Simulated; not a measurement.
**Relaxing TiMo₃**

Theory: DFT PBE, scalar-relativistic, plane waves, PAW. Cutoff 420 eV, Γ-centred k mesh, Gaussian smearing, no spin polarisation in the final step.

This is the end of a relaxation of cell and atoms.

```
Ti Mo
1.0
     4.01687    0.00000    0.00000
     0.00000    4.01687    0.00000
     0.00000    0.00000    4.01687
Ti Mo
1 3
Direct
  0.00000 0.00000 0.00000
  0.00000 0.50000 0.50000
  0.50000 0.00000 0.50000
  0.50000 0.50000 0.00000
```

Formation energies are uncorrected and refer to the elements' standard structures at the same level.

What space group does it have?

Pm-3m (No. 221). Conventional cell: a = 4.017 Å. Ti has 12 Mo at 2.84 Å; around Mo lie 4 Ti at 2.84 Å and 8 Mo at 2.84 Å.

How far does it lie from the elements in energy?

0.34 eV/atom.

Is it a metal?

Yes, bands cross the Fermi level on the 12×12×12 mesh.

The final run used a 12×12×12 mesh on its 4-atom cell and 0.10 eV smearing. The k mesh leaves about 4 meV/atom of noise in metals. The cell came from a trial start, so TiMo₃ may not exist in this structure.

Cost: 3 runs of about 0.81 core-minutes in all, on Intel Xeon Platinum 8259CL (Skylake/Cascade Lake) (shared hosts).